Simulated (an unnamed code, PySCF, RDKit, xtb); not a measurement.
**C3H3ClO: which of the isomers drawn lies lowest?**

A sample of isomers of C3H3ClO is drawn. Aim: find which of them has the lowest free energy at 298.15 K, then its properties. The sample is small against all isomers, and the most stable one of this formula need not be in it.

The funnel: GFN2-xTB relaxations, single points with a density functional, relaxations at r2SCAN-D4/def2-SVP, harmonic vibrations, and a last energy at a higher level. All values are calculated.

### Step 1. Candidates

Isomers were taken from a list of plausible structures; this is a sample, not all of them. That gives 3 candidates.

```
label      SMILES     spin
 c102  O=C/C=C/Cl  singlet
 c364  O=C/C=C\Cl  singlet
 c654  C=C(Cl)C=O  singlet
```

Candidates are built by distance geometry, with a force field where one applies, in up to four conformers (letters a to d).

### Step 2. Search with GFN2-xTB

All 6 starts are relaxed the same way. One of them, c364a (taken from a list of positional isomers, embedded by distance geometry and MMFF94), in full:

Input file start.xyz:

```xyz
8
c364a
C     -0.737052    -1.632434    -1.346532
C     -1.260382    -1.120963    -0.058996
C     -0.544933    -0.762145     1.014291
Cl     1.186810    -0.929620     1.160313
O     -1.451889    -1.923879    -2.255350
H      0.358730    -1.755857    -1.363723
H     -2.362718    -0.976844    -0.058916
H     -0.984796    -0.393137     1.939075
```

Run with:

```bash
$ xtb start.xyz --gfn 2 --opt
```

Output, shortened:

```text
* xtb version 6.7.1
[...]
          :  # basis functions                  29          :
[...]
          :  # electrons                        28          :
[...]
          :  Hamiltonian                  GFN2-xTB          :
[...]
          :  net charge                          0          :
          :  unpaired electrons                  0          :
[...]
   *** convergence criteria satisfied after 13 iterations ***
[...]
   *** GEOMETRY OPTIMIZATION CONVERGED AFTER 7 ITERATIONS ***
[...]
   *** convergence criteria satisfied after 3 iterations ***
[...]
         ::                     SUMMARY                     ::
         :::::::::::::::::::::::::::::::::::::::::::::::::::::
         :: total energy             -16.511034997446 Eh    ::
         :: gradient norm              0.000551108472 Eh/a0 ::
         :: HOMO-LUMO gap              2.672249102357 eV    ::
         ::.................................................::
         :: SCC energy               -16.675924320917 Eh    ::
         :: -> isotropic ES            0.024438172872 Eh    ::
         :: -> anisotropic ES          0.000342059846 Eh    ::
         :: -> anisotropic XC          0.005164924179 Eh    ::
         :: -> dispersion             -0.004591042010 Eh    ::
         :: repulsion energy           0.164889323471 Eh    ::
         :: add. restraining           0.000000000000 Eh    ::
         :: total charge               0.000000000000 e     ::
         :::::::::::::::::::::::::::::::::::::::::::::::::::::
[...]
        14        2.0000           -0.4111085             -11.1868 (HOMO)
        15                         -0.3129051              -8.5146 (LUMO)
[...]
     #   Z          covCN         q      C6AA      α(0)
     1   6 C        2.762     0.215    23.459     7.932
     2   6 C        2.925    -0.064    29.591     8.921
     3   6 C        2.803     0.063    26.582     8.447
     4  17 Cl       0.930    -0.104   102.394    15.481
     5   8 O        0.857    -0.318    20.112     6.013
     6   1 H        0.922     0.032     2.557     2.501
     7   1 H        0.926     0.091     1.870     2.138
     8   1 H        0.926     0.086     1.919     2.166
[...]
     #   Z sym  total        # sym  WBO       # sym  WBO       # sym  WBO
 ---------------------------------------------------------------------------
     1   6 C    3.931 --     5 O    1.872     2 C    1.078     6 H    0.930
     2   6 C    3.985 --     3 C    1.799     1 C    1.078     7 H    0.951
     3   6 C    3.924 --     2 C    1.799     4 Cl   1.050     8 H    0.962
     4  17 Cl   1.226 --     3 C    1.050
     5   8 O    2.089 --     1 C    1.872
     6   1 H    0.999 --     1 C    0.930
     7   1 H    0.992 --     2 C    0.951
     8   1 H    0.993 --     3 C    0.962
 ---------------------------------------------------------------------------
[...]
molecular dipole:
                 x           y           z       tot (Debye)
 q only:       -0.129       0.379       0.967
   full:        0.155       0.427       1.178       3.210
molecular quadrupole (traceless):
[...]
          | TOTAL ENERGY              -16.511034997446 Eh   |
          | GRADIENT NORM               0.000551108472 Eh/α |
          | HOMO-LUMO GAP               2.672249102357 eV   |
           -------------------------------------------------
[...]
```

### Step 3. What the search left

6 of the 6 relaxations converged. 6 distinct structures remain:

```
label  start  SMILES after     spin  energy (kcal/mol)
c102b  drawn    O=C/C=C/Cl  singlet                0.0
c102a  drawn    O=C/C=C/Cl  singlet                0.3
c364a  drawn    O=C/C=C\Cl  singlet                0.8
c654a  drawn    C=C(Cl)C=O  singlet                1.2
c364b  drawn    O=C/C=C\Cl  singlet                2.3
c654b  drawn    C=C(Cl)C=O  singlet                2.6
```

### Step 4. Screening with a density functional

A choice of the minima (the low ones first, few conformers of a pattern, up to a cap) and the lowest that fell apart get a single point at r2SCAN-D4/def2-SVP on the tight-binding geometry, and one at HF/STO-3G for comparison. Some singlets are also tried as triplets at the same geometry (label ending in t). The first, c102b:

Input file input.yaml:

```yaml
crystal:
  periodic: [false, false, false]
  atoms:
    - symbol: C
      position_ang: [-1.174332, -1.661306, -1.265210]
    - symbol: C
      position_ang: [-0.484009, -1.613293, 0.025261]
    - symbol: C
      position_ang: [-0.476930, -0.486451, 0.740850]
    - symbol: Cl
      position_ang: [0.290202, -0.320711, 2.245402]
    - symbol: O
      position_ang: [-1.762807, -0.743387, -1.777189]
    - symbol: H
      position_ang: [-1.115245, -2.648065, -1.761815]
    - symbol: H
      position_ang: [0.008824, -2.509975, 0.366093]
    - symbol: H
      position_ang: [-0.977576, 0.403178, 0.381622]
basis:
  gaussian:
    orbitals: def2-SVP
hamiltonian:
  xc: {name: r2SCAN}
  dispersion: d4
scf:
  lower_state_search: off
output: {orbitals: {seedname: orbitals}}
```

Run with:

```bash
$ dft run input.yaml --threads 2 --pin off --max-ram 5220MiB --events-out events.jsonl --progress --plain --runs-dir runs
```

Output, shortened:

```text
Warning: RAYON_NUM_THREADS=2 ignored (pool sized by the plan → 2); use --threads N
Functional definition: r2SCAN
  name "r2SCAN"
[...]
986 factors; their error is unknown
[...]
mean field -17716.91883135 eV, -651.0847580932 hartree, gradient 4.0e-6 eV, S^2 0.000000; 0 other end points of the search recorded, 0 dependent functions left out
reference -17716.91883810 eV, -651.0847583413 hartree; 23, 23 occupied and 66, 66 virtual orbitals, 986 factors
Total energy: -17716.95858479 eV, -651.0862190051 hartree
Checks for a lower state left out: stability, starts, cluster_reference, orbital_swaps, neighbouring_geometries, increment
```

Wall time 0.99 s (2 threads of Intel Xeon Platinum 8375C at 2.90GHz (Ice Lake), shared host).

Relative energies in kcal/mol, each column from its lowest structure that stays in one piece:

```
 label      SMILES     spin  GFN2-xTB  HF/STO-3G  r2SCAN-D4/def2-SVP
 c102a  O=C/C=C/Cl  singlet       0.3        1.2                 0.0
 c102b  O=C/C=C/Cl  singlet       0.0        1.5                 0.7
 c364a  O=C/C=C\Cl  singlet       0.8        1.4                 1.1
 c654b  C=C(Cl)C=O  singlet       2.6        0.8                 1.5
 c654a  C=C(Cl)C=O  singlet       1.2        0.0                 1.5
 c364b  O=C/C=C\Cl  singlet       2.3        4.1                 3.8
c102at  O=C/C=C/Cl  triplet         –          –                68.5
```

### Step 5. Refinement at r2SCAN-D4/def2-SVP

3 candidates are relaxed at r2SCAN-D4/def2-SVP (chosen among the lowest in one piece, one conformer a pattern). The first, c102a:

Input file input.yaml:

```yaml
crystal:
  periodic: [false, false, false]
  atoms:
    - {symbol: C, position_ang: [-1.471251, 0.075424, -0.576231]}
    - {symbol: C, position_ang: [-0.215517, -0.186128, 0.123939]}
    - {symbol: C, position_ang: [0.922049, 0.403970, -0.242191]}
    - {symbol: Cl, position_ang: [2.414268, 0.138507, 0.531804]}
    - {symbol: O, position_ang: [-2.528389, -0.424545, -0.294643]}
    - {symbol: H, position_ang: [-1.377436, 0.792445, -1.415145]}
    - {symbol: H, position_ang: [-0.256868, -0.881197, 0.950119]}
    - {symbol: H, position_ang: [0.973633, 1.100996, -1.068008]}
basis:
  gaussian:
    orbitals: def2-SVP
hamiltonian:
  xc: {name: r2SCAN}
  dispersion: d4
scf:
  lower_state_search: off
relax:
  f_tol: 0.003
```

Run with:

```bash
$ dft run input.yaml --threads 2 --pin off --max-ram 5220MiB --events-out events.jsonl --progress --plain --runs-dir runs
```

Output, shortened:

```text
Warning: RAYON_NUM_THREADS=2 ignored (pool sized by the plan → 2); use --threads N
[...]
[... 2 set-up lines as earlier in the session ...]
[...]
986 factors; their error is unknown
[...]
mean field -17716.94925947 eV, -651.0858763060 hartree, gradient 4.8e-6 eV, S^2 0.000000; 0 other end points of the search recorded, 0 dependent functions left out
[...]
reference -17716.94926601 eV, -651.0858765462 hartree; 23, 23 occupied and 66, 66 virtual orbitals, 986 factors
relax step   1: F+E_penalty+E_count = -17716.98826924 eV  Δ(F+E_penalty+E_count) = +0.000e0 eV  max|allowed force component| = 6.621e-1 eV/Å  Δτ_max = 0.0000 Å  (19 SCF iters, accepted)
[...]
relax step   7: F+E_penalty+E_count = -17717.01704348 eV  Δ(F+E_penalty+E_count) = +1.177e-6 eV  max|allowed force component| = 9.642e-3 eV/Å  Δτ_max = 0.0003 Å  (13 SCF iters, rejected (line search))
[...]
Total energy: -17717.01705181 eV, -651.0883676287 hartree
Atom 0 at    -1.468344     0.079642    -0.580370 Å, force     0.000577     0.000100     0.000039 eV/Å
Atom 1 at    -0.221720    -0.204308     0.143024 Å, force    -0.000551     0.000142    -0.000159 eV/Å
Atom 2 at     0.918012     0.398894    -0.237912 Å, force     0.000926     0.000118     0.000029 eV/Å
Atom 3 at     2.437943     0.157070     0.517980 Å, force    -0.000433    -0.000243     0.000215 eV/Å
Atom 4 at    -2.538713    -0.417093    -0.306783 Å, force    -0.000079    -0.000086     0.000050 eV/Å
Atom 5 at    -1.359526     0.810013    -1.429598 Å, force     0.000172     0.000033     0.000060 eV/Å
Atom 6 at    -0.260871    -0.907608     0.980752 Å, force     0.000240    -0.000022     0.000020 eV/Å
Atom 7 at     0.953708     1.102862    -1.077449 Å, force    -0.000851    -0.000042    -0.000254 eV/Å
Dipole moment:     0.467608     0.219908    -0.123011 e Å
Checks for a lower state left out: stability, starts, cluster_reference, orbital_swaps, neighbouring_geometries, increment
```

Run time: 8.4 s. Hardware: 2 threads of Intel Xeon Platinum 8375C at 2.90GHz (Ice Lake), shared host.

Energy change by step (eV): 0.0000, -0.0260, -0.0286, -0.0287, -0.0288, -0.0288, -0.0288, -0.0288.

After the run. Bond lengths: C1–C2 1.469 Å, C2–C3 1.345 Å, C3–Cl4 1.715 Å, C1–O5 1.211 Å, C1–H6 1.125 Å, C2–H7 1.095 Å, C3–H8 1.096 Å. Angles: C1–C2–C3 119.5°, C2–C1–O5 124.0°, C2–C3–Cl4 124.3°, C1–C2–H7 118.1°, C3–C2–H7 122.4°, C2–C1–H6 114.5°, O5–C1–H6 121.5°, C2–C3–H8 122.2°, Cl4–C3–H8 113.5°.

### Step 6. After refinement

```
label     spin  r2SCAN-D4/def2-SVP (kcal/mol)  r2SCAN-D4/def2-SVP, relaxed (kcal/mol)   time
c102a  singlet                            0.0                                     0.0  8.4 s
c364a  singlet                            1.1                                     1.0  6.9 s
c654b  singlet                            1.5                                     1.5  8.1 s
```

c102a: Bond lengths: C1–C2 1.469 Å, C2–C3 1.345 Å, C3–Cl4 1.715 Å, C1–O5 1.211 Å, C1–H6 1.125 Å, C2–H7 1.095 Å, C3–H8 1.096 Å. Angles: C1–C2–C3 119.5°, C2–C1–O5 124.0°, C2–C3–Cl4 124.3°, C1–C2–H7 118.1°, C3–C2–H7 122.4°, C2–C1–H6 114.5°, O5–C1–H6 121.5°, C2–C3–H8 122.2°, Cl4–C3–H8 113.5°.

c364a: Bond lengths: C1–C2 1.470 Å, C2–C3 1.346 Å, C3–Cl4 1.726 Å, C1–O5 1.213 Å, C1–H6 1.120 Å, C2–H7 1.095 Å, C3–H8 1.094 Å. Angles: C1–C2–C3 125.9°, C2–C1–O5 122.8°, C2–C3–Cl4 124.9°, C1–C2–H7 116.2°, C3–C2–H7 117.9°, C2–C1–H6 115.5°, O5–C1–H6 121.7°, C2–C3–H8 122.5°, Cl4–C3–H8 112.6°.

c654b: Bond lengths: C1–C2 1.343 Å, C2–C3 1.487 Å, C2–Cl4 1.729 Å, C3–O5 1.204 Å, C1–H6 1.094 Å, C1–H7 1.092 Å, C3–H8 1.123 Å. Angles: C1–C2–C3 121.2°, C1–C2–Cl4 123.0°, C3–C2–Cl4 115.8°, C2–C3–O5 125.2°, C2–C1–H6 119.0°, C2–C1–H7 122.3°, C2–C3–H8 112.4°, O5–C3–H8 122.5°, H6–C1–H7 118.7°.

### Step 7. Are they minima? Harmonic frequencies

The lowest few go on as finalists. Harmonic vibrations at r2SCAN-D4/def2-SVP test each finalist and give the zero-point energy and the thermal terms. The first, c102a:

Input file input.yaml:

```yaml
basis:
  gaussian:
    orbitals: def2-SVP
crystal:
  periodic: [false, false, false]
  atoms:
    - {symbol: C, position_ang: [-1.468344, 0.079642, -0.580370]}
    - {symbol: C, position_ang: [-0.221720, -0.204308, 0.143024]}
    - {symbol: C, position_ang: [0.918012, 0.398894, -0.237912]}
    - {symbol: Cl, position_ang: [2.437943, 0.157070, 0.517980]}
    - {symbol: O, position_ang: [-2.538713, -0.417093, -0.306783]}
    - {symbol: H, position_ang: [-1.359526, 0.810013, -1.429598]}
    - {symbol: H, position_ang: [-0.260871, -0.907608, 0.980752]}
    - {symbol: H, position_ang: [0.953708, 1.102862, -1.077449]}
hamiltonian:
  xc: r2scan
  dispersion: d4
scf:
  lower_state_search: off
phonons: {}
```

Run with:

```bash
$ dft run input.yaml --threads 2 --pin off --max-ram 5220MiB --events-out events.jsonl --progress --plain --runs-dir runs
```

Output, shortened:

```text
Warning: RAYON_NUM_THREADS=2 ignored (pool sized by the plan → 2); use --threads N
[... 2 set-up lines as earlier in the session ...]
[...]
986 factors; their error is unknown
[...]
mean field -17716.97810640 eV, -651.0869364109 hartree, gradient 7.1e-6 eV, S^2 0.000000; 0 other end points of the search recorded, 0 dependent functions left out
[...]
reference -17716.97811297 eV, -651.0869366526 hartree; 23, 23 occupied and 66, 66 virtual orbitals, 986 factors
[...]
986 factors; their error is unknown
mean field -17716.97784970 eV, -651.0869269775 hartree, gradient 3.0e-6 eV, S^2 0.000000; 0 other end points of the search recorded, 0 dependent functions left out
[...]
reference -17716.97785627 eV, -651.0869272192 hartree; 23, 23 occupied and 66, 66 virtual orbitals, 986 factors
[...]
986 factors; their error is unknown
[...]
Atom 1 at    -0.221720    -0.204308     0.143024 Å, force    -0.000587     0.000110    -0.000130 eV/Å
Atom 2 at     0.918012     0.398894    -0.237912 Å, force     0.000956     0.000137     0.000018 eV/Å
Atom 3 at     2.437943     0.157070     0.517980 Å, force    -0.000435    -0.000245     0.000216 eV/Å
Atom 4 at    -2.538713    -0.417093    -0.306783 Å, force    -0.000090    -0.000096     0.000060 eV/Å
Atom 5 at    -1.359526     0.810013    -1.429598 Å, force     0.000172     0.000023     0.000074 eV/Å
Atom 6 at    -0.260871    -0.907608     0.980752 Å, force     0.000242    -0.000012     0.000008 eV/Å
Atom 7 at     0.953708     1.102862    -1.077449 Å, force    -0.000852    -0.000040    -0.000257 eV/Å
Dipole moment:     0.467607     0.219907    -0.123011 e Å
Vibrations: 136.73 186.24 302.26 382.01 546.94 817.98 874.62 966.94 1015.91 1129.08 1195.28 1290.53 1409.66 1649.25 1802.46 2849.05 3180.04 3198.31 cm⁻¹, zero-point energy 1.421683 eV
Checks for a lower state left out: stability, starts, cluster_reference, orbital_swaps, neighbouring_geometries, increment
```

It took 46 s on 2 threads of Intel Xeon Platinum 8375C at 2.90GHz (Ice Lake), shared host.

### Step 8. Zero-point energy and free-energy terms

At 298.15 K and 1 atm, ideal gas, rigid rotor and harmonic oscillator:

```
label      SMILES     spin  point group  lowest mode (cm⁻¹)  zero-point (kcal/mol)  G − E (kcal/mol)
c102a  O=C/C=C/Cl  singlet           Cs                 137                   32.8              14.6
c364a  O=C/C=C\Cl  singlet           Cs                 152                   32.9              14.7
c654b  C=C(Cl)C=O  singlet           Cs                 175                   32.6              14.5
```

### Step 9. The final energy

Single points at CCSD(T)/def2-SVP + MP2/def2-TZVPP - MP2/def2-SVP on the refined geometries decide the order.

c102a, CCSD(T)/def2-SVP:

Changes to input.yaml since step 7:

```diff
@@ -1,4 +1 @@
-basis:
-  gaussian:
-    orbitals: def2-SVP
 crystal:
@@ -14,7 +11,5 @@
     - {symbol: H, position_ang: [0.953708, 1.102862, -1.077449]}
-hamiltonian:
-  xc: r2scan
-  dispersion: d4
-scf:
-  lower_state_search: off
-phonons: {}
+basis:
+  gaussian: {orbitals: def2-SVP}
+correlation: {method: ccsd_t, frozen_orbitals: {C: 1, O: 1, H: 0, Cl: 5}}
+magnetization: {spin_polarized: false, initial_magnetization: 0}
```

Run with:

```bash
$ dft run input.yaml --threads 2 --pin off --max-ram 5220MiB --events-out events.jsonl --progress --plain --runs-dir runs
```

Output, shortened:

```text
Warning: RAYON_NUM_THREADS=2 ignored (pool sized by the plan → 2); use --threads N
Functional definition: HF
  name "HF"
[...]
880 factors; integrals over basis functions are off by at most 1.4e-3 eV
[...]
mean field -17670.62386607 eV, -649.3834494988 hartree, gradient 1.5e-6 eV, S^2 0.000000; 0 other end points of the search recorded, 0 dependent functions left out; unrestricted orbitals would lower it
9 core orbitals not correlated: weight in the atoms' cores, before any rotation towards them, 1.000 or more for the frozen orbitals, at most 0.000 for the correlated occupied ones
reference -17670.62386607 eV, -649.3834494988 hartree; 14, 14 occupied and 66, 66 virtual orbitals, 880 factors
second order -19.17981929 eV of doubles, -0.00000000 eV of singles
cycle   1  -19.46617977 eV  change   -2.9e-1 eV  update   1.2e-1
[...]
cycle  10  -20.16344682 eV  change   -1.3e-5 eV  update   1.8e-5
perturbative correction -0.71509012 eV, -0.0262790773 hartree
Total energy: -17691.50240301 eV, -650.1507215796 hartree
```

Run time: 3.9 s. Hardware: 2 threads of Intel Xeon Platinum 8375C at 2.90GHz (Ice Lake), shared host.

### Step 10. c102a at MP2/def2-TZVPP

Changes to input.yaml since step 9:

```diff
@@ -12,4 +12,6 @@
 basis:
-  gaussian: {orbitals: def2-SVP}
-correlation: {method: ccsd_t, frozen_orbitals: {C: 1, O: 1, H: 0, Cl: 5}}
-magnetization: {spin_polarized: false, initial_magnetization: 0}
+  gaussian:
+    orbitals: def2-TZVPP
+correlation:
+  method: mp2
+  frozen_orbitals: {C: 1, O: 1, H: 0, Cl: 5}
```

Run with:

```bash
$ dft run input.yaml --threads 2 --pin off --max-ram 5220MiB --events-out events.jsonl --progress --plain --runs-dir runs
```

Output:

```text
Warning: RAYON_NUM_THREADS=2 ignored (pool sized by the plan → 2); use --threads N
[... 2 set-up lines as earlier in the session ...]
  exchange = exact_x
  correlation = 0
1270 factors; integrals over basis functions are off by at most 1.1e-3 eV
mean field evaluation 1: about -17676.7874 eV, gradient 4.0e1 eV
mean field evaluation 2: about -17677.0664 eV, gradient 4.0e1 eV
mean field evaluation 4: about -17680.9090 eV, gradient 4.8e0 eV
mean field evaluation 8: about -17681.0258 eV, gradient 7.3e-1 eV
mean field evaluation 16: about -17681.0304 eV, gradient 1.6e-6 eV
mean field -17681.03041950 eV, -649.7658832837 hartree, gradient 1.5e-6 eV, S^2 0.000000; 0 other end points of the search recorded, 0 dependent functions left out; unrestricted orbitals would lower it
9 core orbitals not correlated: weight in the atoms' cores, before any rotation towards them, 1.000 or more for the frozen orbitals, at most 0.000 for the correlated occupied ones
reference -17681.03041950 eV, -649.7658832837 hartree; 14, 14 occupied and 185, 185 virtual orbitals, 1270 factors
second order -24.20759510 eV of doubles, -0.00000000 eV of singles
Total energy: -17705.23801460 eV, -650.6554959952 hartree
```

Wall time 3.9 s (2 threads of Intel Xeon Platinum 8375C at 2.90GHz (Ice Lake), shared host).

### Step 11. c364a at CCSD(T)/def2-SVP

Input file input.yaml:

```yaml
crystal:
  periodic: [false, false, false]
  atoms:
    - {symbol: C, position_ang: [-0.736087, -1.637951, -1.331131]}
    - {symbol: C, position_ang: [-1.268127, -1.106900, -0.067363]}
    - {symbol: C, position_ang: [-0.543432, -0.780322, 1.018444]}
    - {symbol: Cl, position_ang: [1.172011, -0.922032, 1.140873]}
    - {symbol: O, position_ang: [-1.442620, -1.916369, -2.277118]}
    - {symbol: H, position_ang: [0.374824, -1.771806, -1.367609]}
    - {symbol: H, position_ang: [-2.353996, -0.970586, -0.018828]}
    - {symbol: H, position_ang: [-0.998802, -0.388915, 1.932893]}
basis:
  gaussian: {orbitals: def2-SVP}
correlation: {method: ccsd_t, frozen_orbitals: {C: 1, O: 1, H: 0, Cl: 5}}
```

Run with:

```bash
$ dft run input.yaml --threads 2 --pin off --max-ram 5220MiB --events-out events.jsonl --progress --plain --runs-dir runs
```

Output, shortened:

```text
Warning: RAYON_NUM_THREADS=2 ignored (pool sized by the plan → 2); use --threads N
[... 2 set-up lines as earlier in the session ...]
[...]
881 factors; integrals over basis functions are off by at most 1.2e-3 eV
[...]
mean field -17670.59133746 eV, -649.3822540947 hartree, gradient 1.7e-6 eV, S^2 0.000000; 0 other end points of the search recorded, 0 dependent functions left out; unrestricted orbitals would lower it
9 core orbitals not correlated: weight in the atoms' cores, before any rotation towards them, 1.000 or more for the frozen orbitals, at most 0.000 for the correlated occupied ones
reference -17670.59133746 eV, -649.3822540947 hartree; 14, 14 occupied and 66, 66 virtual orbitals, 881 factors
second order -19.17075726 eV of doubles, -0.00000000 eV of singles
cycle   1  -19.46800560 eV  change   -3.0e-1 eV  update   1.1e-1
[...]
cycle  10  -20.16597166 eV  change   -7.0e-6 eV  update   1.7e-5
perturbative correction -0.71418080 eV, -0.0262456603 hartree
Total energy: -17691.47148992 eV, -650.1495855444 hartree
```

Wall time 3.6 s (2 threads of Intel Xeon Platinum 8375C at 2.90GHz (Ice Lake), shared host).

For c102a, c364a, c654b the log finds that unrestricted Hartree-Fock orbitals lie lower, a sign to watch the closed-shell reference there.

(Part 1 of 2 ends here.)
